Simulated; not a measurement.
# How the smallest direct gap on the k points sampled of CsCl-type TlBr moves with the method

No measured value is used here.

| level (code) | value (eV) |
|---|---|
| LDA | 1.67 |
| LDA+SOC | 1.46 |
| BLYP | 1.98 |
| PBE | 1.86 |
| PBEsol | 1.73 |
| PBEsol+SOC | 1.53 |
| RPBE | 2.00 |
| B3LYP (VWN-RPA form) | 3.04 |
| HSE06 | 2.55 |
| HSE06+SOC | 2.34 |
| PBE0 | 3.17 |
| Hartree–Fock | 7.70 |

At these levels the smallest gap is indirect and lower: LDA+SOC 1.08, PBEsol+SOC 1.14, HSE06+SOC 1.91 eV. Computed values are for a static lattice. Spin–orbit coupling is included only where a level's name says +SOC; with heavier elements it mostly lowers gaps and can invert bands.  Values are at the measured cell. Cutoffs and k meshes differ between the levels. The program's density-functional and Hartree–Fock values are scalar-relativistic unless marked +SOC, with PAW data made under PBE.

The program is a quantum-chemistry and plane-wave code.
